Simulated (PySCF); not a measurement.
**wB97X-V/STO-6G run of [BCl2]+ (SMILES Cl[B+]Cl)**

What is the vertical singlet–triplet gap of [BCl2]+ at wB97X-V/STO-6G? Input form: a Python script.

Program for the calculation: PySCF 2.14.0.

8 further runs of the same task are left out: 8 set aside as unsound or not needed.

## Step 1: The molecule

The species is [BCl2]+ (3 atoms), meant as a singlet with charge +1. As SMILES, `Cl[B+]Cl`. The shape is that of a GFN2-xTB optimisation.

Bond lengths: Cl1–B2 1.572 Å, B2–Cl3 1.572 Å. Angles: Cl1–B2–Cl3 179.8°.

## Step 2: A single-point energy at wB97X-V/STO-6G

Contents of calc.py:

```python
# Cl[B+]Cl
from pyscf import gto, dft

system = gto.Mole()
system.atom = 'Cl -1.238380 0.766480 -0.591300; B 0.000740 0.001360 0.000550; Cl 1.237640 -0.767840 0.590740'
system.verbose = 3
system.charge = 1
system.max_memory = 1860
system.basis = 'sto-6g'
system.spin = 0
system.build()

mf = dft.RKS(system, xc='wb97x-v')
mf.nlcgrids.level = 1
mf.grids.level = 5
mf.conv_tol = 1e-10
mf.kernel()
if not mf.converged:
    mf = mf.newton().run(mf.mo_coeff, mf.mo_occ)

e_tot = mf.e_tot
print(f'total energy: {e_tot:.8f} hartree')
```

Launch:

```console
OMP_NUM_THREADS=1 python calc.py
```

Output:

```text
converged SCF energy = -941.636076947548
total energy: -941.63607695 hartree
```

Wall time 16 s (1 thread of Arm Neoverse V1, shared host); peak memory 0.21 GiB.

## Step 3: The triplet, same level

Contents of input.py:

```python
from pyscf import gto, dft

system = gto.M(
    atom='''
Cl      -1.238380       0.766480      -0.591300
B        0.000740       0.001360       0.000550
Cl       1.237640      -0.767840       0.590740
''',
    verbose=4,
    charge=1,
    spin=2,
    basis='sto-6g',
    max_memory=1860,
)

mf = dft.UKS(system, xc='wb97x-v')
mf.nlcgrids.level = 1
mf.conv_tol = 1e-10
mf.grids.level = 5
mf.kernel()
if not mf.converged:
    mf = mf.newton().run(mf.mo_coeff, mf.mo_occ)

energy = mf.e_tot
print('E(%s) = %.9f' % ('WB97X-V', energy))
```

Launch:

```console
OMP_NUM_THREADS=1 python input.py
```

Output:

```text
PySCF version 2.14.0

[INPUT] num. atoms = 3
[INPUT] num. electrons = 38
[INPUT] charge = 1
[INPUT] spin (= nelec alpha-beta = 2S) = 2
[INPUT] symmetry False subgroup None
[INPUT] Mole.unit = angstrom
[INPUT] Symbol           X                Y                Z      unit          X                Y                Z       unit  Magmom
[INPUT]  1 Cl    -1.238380000000   0.766480000000  -0.591300000000 AA   -2.340199038139   1.448437279957  -1.117395057455 Bohr   0.0
[INPUT]  2 B      0.000740000000   0.001360000000   0.000550000000 AA    0.001398397332   0.002570027529   0.001039349369 Bohr   0.0
[INPUT]  3 Cl     1.237640000000  -0.767840000000   0.590740000000 AA    2.338800640807  -1.451007307486   1.116336810826 Bohr   0.0

nuclear repulsion = 105.883521913253
number of shells = 13
number of NR pGTOs = 138
number of NR cGTOs = 23
basis = sto-6g
ecp = {}

[... 43 lines left out ...]
[... the frontier-level lines of each cycle are left out ...]
[... 1 line left out ...]
[... 1 line left out ...]
[... 9 lines left out ...]
[... 5 lines left out ...]
[... 5 lines left out ...]
[... 5 lines left out ...]
[... 5 lines left out ...]
[... 5 lines left out ...]
[... 5 lines left out ...]

cycle= 9 E= -941.365775216895  delta_E= -2.68e-06  |g|= 0.00011  |ddm|= 0.0147


cycle= 10 E= -941.365775661007  delta_E= -4.44e-07  |g|= 3.25e-05  |ddm|= 0.00758


cycle= 11 E= -941.365775673339  delta_E= -1.23e-08  |g|= 1.23e-05  |ddm|= 0.00104


cycle= 12 E= -941.365775674357  delta_E= -1.02e-09  |g|= 1.6e-06  |ddm|= 0.000298


cycle= 13 E= -941.365775674363  delta_E= -5.91e-12  |g|= 6.77e-07  |ddm|= 1.2e-05


Extra cycle  E= -941.365775674366  delta_E= -2.73e-12  |g|= 3.35e-07  |ddm|= 2.02e-06
converged SCF energy = -941.365775674366  <S^2> = 2.0016461  2S+1 = 3.0010972
E(WB97X-V) = -941.365775674
```

It took 26 s on 1 thread of Arm Neoverse V1, shared host; peak memory 0.22 GiB.

## Step 4: Outcome

Level: wB97X-V/STO-6G.

| quantity | value |
| --- | --- |
| singlet: total energy | -941.63608 Eh |
| singlet: HOMO energy | -19.83 eV |
| singlet: LUMO energy | -5.63 eV |
| singlet: HOMO–LUMO gap | 14.20 eV |
| triplet: total energy | -941.36578 Eh |
| triplet: HOMO energy (highest over α and β) | -12.74 eV |
| triplet: ⟨S²⟩ | 2.002 |
| vertical energy of the triplet above the singlet | 7.355 eV |

What this shows: At this shape the triplet lies 7.36 eV (170 kcal/mol) above the singlet. In a minimal basis such a difference can be off by several eV, whatever the method.
